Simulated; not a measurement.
Rock-salt SrTe was calculated with PBEsol (PAW).

Numerical settings: plane-wave cutoff 520 eV, 10×10×10 k mesh, Fermi–Dirac smearing 0.01 eV, scalar-relativistic PAW data made under PBE.

The cell has the measured lattice: a = b = c = 6.640 Å, α = β = γ = 90.00°.

**Question.** Estimate the band gap, smallest direct gap on the k points sampled and Γ–Γ gap that the calculation returns.

**Answer.** 
- band gap = 1.61 eV
- smallest direct gap on the k points sampled = 2.36 eV
- Γ–Γ gap = 2.75 eV

Note: cell and atoms aren't relaxed at this level (pressure -0.5 GPa).

Spin–orbit coupling is not included; with these elements it can move the gap by several tenths of an eV or more.

Computed values are for the static lattice.
